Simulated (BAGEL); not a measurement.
# C2H3N (isocyanomethane): B3LYP/def2-SVPD (density fitting with qzvpp-jkfit)

Aim: the energy change on altering one bond length of C2H3N (isocyanomethane) at B3LYP/def2-SVPD (density fitting with qzvpp-jkfit), from 2 runs. 

The calculation is run with BAGEL 1.2.2.

16 further runs of the same task are left out: 1 that didn't finish, 15 set aside as unsound or not needed.

## Step 1: The structure to begin with

The species is C2H3N (6 atoms), meant as a singlet with charge 0. SMILES: `[C-]#[N+]C`. The shape is that of a GFN2-xTB optimisation.

Bond lengths: C1–N2 1.161 Å, N2–C3 1.396 Å, C3–H4 1.091 Å, C3–H5 1.091 Å, C3–H6 1.091 Å. Angles: C1–N2–C3 179.8°, N2–C3–H4 109.4°, N2–C3–H5 109.5°, N2–C3–H6 109.4°, H4–C3–H5 109.5°, H4–C3–H6 109.5°, H5–C3–H6 109.5°.

## Step 2: A single-point energy at B3LYP/def2-SVPD (density fitting with qzvpp-jkfit)

The input, input.json:

```json
{ "bagel": [

{
  "title": "molecule",
  "basis": "def2-svpd.json",
  "df_basis": "qzvpp-jkfit",
  "angstrom": "true",
  "geometry": [
    { "atom": "C", "xyz": [    0.795140,   -1.710370,    0.877810 ] },
    { "atom": "N", "xyz": [    0.349100,   -0.756470,    0.387710 ] },
    { "atom": "C", "xyz": [   -0.182290,    0.392490,   -0.201380 ] },
    { "atom": "H", "xyz": [   -1.130340,    0.148150,   -0.683830 ] },
    { "atom": "H", "xyz": [    0.517240,    0.775730,   -0.946310 ] },
    { "atom": "H", "xyz": [   -0.348860,    1.150470,    0.566000 ] }
  ]
},
{
  "title": "ks",
  "xc_func": "b3lyp",
  "charge": 0
},
{
  "title": "print",
  "file": "orbitals.molden",
  "orbitals": "true"
}

]}
```

The basis set def2-SVPD is read from a file made from the Basis Set Exchange's data (not shown).

On the command line:

```sh
BAGEL_NUM_THREADS=1 BAGEL input.json > input.out
```

Standard output:

```text
* using 1 threads per process

  ===============================================================
  ===============================================================

  *** Geometry ***

  { "atom" : "C", "xyz" : [      1.502597,     -3.232131,      1.658820 ] },
  { "atom" : "N", "xyz" : [      0.659703,     -1.429521,      0.732666 ] },
  { "atom" : "C", "xyz" : [     -0.344478,      0.741699,     -0.380553 ] },
  { "atom" : "H", "xyz" : [     -2.136033,      0.279963,     -1.292251 ] },
  { "atom" : "H", "xyz" : [      0.977442,      1.465917,     -1.788267 ] },
  { "atom" : "H", "xyz" : [     -0.659250,      2.174073,      1.069585 ] },

  Number of auxiliary basis functions:      281

  Since a DF basis is specified, we compute 2- and 3-index integrals:
    o Being stored without compression. Storage requirement is 0.016 GB

  Number of basis functions:       84
  Number of electrons      :       22

    * METHOD: MOLECULE                             0.08

  *** Kohn-Sham DFT ***

    * Removing 9463 points whose weight is below 1.00e-10
    * Grid points: 79973

  === Nuclear Repulsion ===
    60.6462681906

       - DIIS with orbital gradients will be used.

  === KS iteration (b3lyp / def2-svpd.json) ===
      0       -111.81200351          0.13584602           0.18
      1       -114.13707431          0.14902754           0.18
      2       -117.11306206          0.14906583           0.18
      3       -129.11383490          0.10418928           0.19
      4       -132.06546333          0.04216678           0.19
      5       -132.52619568          0.01832395           0.18
      6       -132.56073935          0.01598659           0.18
      7       -132.59247041          0.01049581           0.19
      8       -132.57875706          0.01255943           0.19
      9       -132.62654101          0.00029073           0.19
     10       -132.62657217          0.00005623           0.19
     11       -132.62657346          0.00000474           0.19
     12       -132.62657346          0.00000095           0.18
     13       -132.62657346          0.00000030           0.18
     14       -132.62657346          0.00000010           0.19
     15       -132.62657346          0.00000012           0.19
     16       -132.62657346          0.00000001           0.19
     17       -132.62657346          0.00000000           0.19
    * SCF iteration converged.

    * Permanent dipole moment:
           (    0.582096,    -1.253404,     0.643164) a.u.

    * METHOD: KS                                   3.67

    * METHOD: PRINT                                0.02

  ===============================================================
```

Run time: 3.9 s. Hardware: 1 thread of Arm Neoverse V1, shared host; peak memory 0.32 GiB.

## Step 3: The distorted shape, same level

The input, dft.json:

```json
{ "bagel" : [

{
  "title" : "molecule",
  "basis" : "def2-svpd.json",
  "df_basis" : "qzvpp-jkfit",
  "angstrom" : "true",
  "geometry" : [
    { "atom" : "C", "xyz" : [    1.079570,   -1.637064,    1.022553 ] },
    { "atom" : "N", "xyz" : [    0.633530,   -0.683164,    0.532453 ] },
    { "atom" : "C", "xyz" : [    0.102140,    0.465796,   -0.056637 ] },
    { "atom" : "H", "xyz" : [   -1.130340,    0.148150,   -0.683830 ] },
    { "atom" : "H", "xyz" : [    0.801670,    0.849036,   -0.801567 ] },
    { "atom" : "H", "xyz" : [   -0.064430,    1.223776,    0.710743 ] }
  ]
},
{ "title" : "ks", "xc_func" : "b3lyp" },
{ "title" : "print", "file" : "orbitals.molden", "orbitals" : "true" }

]}
```

The basis set def2-SVPD is read from a file made from the Basis Set Exchange's data (not shown).

On the command line:

```sh
BAGEL_NUM_THREADS=1 BAGEL dft.json > dft.out
```

Standard output:

```text
* using 1 threads per process

  ===============================================================
  ===============================================================

  *** Geometry ***

  { "atom" : "C", "xyz" : [      2.040092,     -3.093603,      1.932345 ] },
  { "atom" : "N", "xyz" : [      1.197198,     -1.290993,      1.006190 ] },
  { "atom" : "C", "xyz" : [      0.193017,      0.880227,     -0.107028 ] },
  { "atom" : "H", "xyz" : [     -2.136033,      0.279963,     -1.292251 ] },
  { "atom" : "H", "xyz" : [      1.514937,      1.604446,     -1.514742 ] },
  { "atom" : "H", "xyz" : [     -0.121755,      2.312601,      1.343110 ] },

  Number of auxiliary basis functions:      281

  Since a DF basis is specified, we compute 2- and 3-index integrals:
    o Being stored without compression. Storage requirement is 0.016 GB

  Number of basis functions:       84
  Number of electrons      :       22

    * METHOD: MOLECULE                             0.08

  *** Kohn-Sham DFT ***

    * Removing 9077 points whose weight is below 1.00e-10
    * Grid points: 80359

  === Nuclear Repulsion ===
    59.6232687927

       - DIIS with orbital gradients will be used.

  === KS iteration (b3lyp / def2-svpd.json) ===
      0       -111.80145712          0.13457963           0.19
      1       -113.77130754          0.14223526           0.18
      2       -116.67462569          0.14521198           0.19
      3       -127.65388694          0.11615419           0.19
      4       -129.96656495          0.06435823           0.19
      5       -131.79043148          0.04974535           0.19
      6       -132.37442923          0.02550150           0.19
      7       -132.57771132          0.00614114           0.19
      8       -132.58392480          0.00455090           0.19
      9       -132.59034601          0.00177334           0.19
     10       -132.59124557          0.00064330           0.19
     11       -132.59135890          0.00006716           0.19
     12       -132.59136023          0.00000522           0.19
     13       -132.59136024          0.00000209           0.19
     14       -132.59136025          0.00000085           0.19
     15       -132.59136025          0.00000019           0.19
     16       -132.59136025          0.00000007           0.19
     17       -132.59136025          0.00000005           0.19
     18       -132.59136025          0.00000002           0.19
     19       -132.59136025          0.00000000           0.20
    * SCF iteration converged.

    * Permanent dipole moment:
           (    0.512005,    -1.219889,     0.594746) a.u.

    * METHOD: KS                                   4.11

    * METHOD: PRINT                                0.02

  ===============================================================
```

Wall time 4.5 s (1 thread of Arm Neoverse V1, shared host); peak memory 0.32 GiB.

## Step 4: What came out

Level: B3LYP/def2-SVPD (density fitting with qzvpp-jkfit).

| quantity | value |
| --- | --- |
| first shape: total energy | -132.62657 Eh |
| first shape: dipole moment | 3.87 D |
| first shape: HOMO energy | -8.33 eV |
| first shape: LUMO energy | 0.17 eV |
| first shape: HOMO–LUMO gap | 8.50 eV |
| distorted shape: total energy | -132.59136 Eh |
| distorted shape: dipole moment | 3.69 D |
| distorted shape: HOMO energy | -8.41 eV |
| distorted shape: LUMO energy | -0.74 eV |
| distorted shape: HOMO–LUMO gap | 7.66 eV |
| energy change with the C3–H4 bond stretched from 1.091 to 1.419 Å | 0.958 eV |

**Reading.** With the C3–H4 bond stretched from 1.091 to 1.419 Å the energy rises by 0.96 eV (92.5 kJ/mol). The first shape isn't relaxed at this level, so the change isn't measured from a minimum.
